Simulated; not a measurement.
System: rhombohedral A7 As. Method: r²SCAN (plane waves, PAW).

Run with plane-wave cutoff 560 eV, 18×18×18 k mesh, Fermi–Dirac smearing 0.05 eV, scalar-relativistic PAW data made under PBE.

Response to compression and expansion:

Shape and atoms are relaxed at each volume.

```
V (Å³/atom)  P (GPa)  direct gap at Γ (eV)  smallest gap on the k mesh (eV)   c (Å)
-----------  -------  --------------------  -------------------------------  ------
27.291          0.33                 2.972                            0.285  14.680
27.859          0.16                 2.938                            0.466  14.994
28.428          0.00                 2.905                            0.629  15.299
28.996         -0.12                 2.876                            0.784  15.608
29.565         -0.20                 2.850                            0.928  15.916
```

The fundamental gap (0.63 eV at the equilibrium volume, on the SCF mesh) lies elsewhere than Γ–Γ.

Note: r²SCAN without a dispersion term lets the layers drift far apart here: the relaxation began at 21.5 Å³/atom and ended at 28.4. The gaps belong to these weakly bound, widely spaced layers. Real grey arsenic (A7) is much denser and a semimetal.

Spin–orbit coupling is not included.
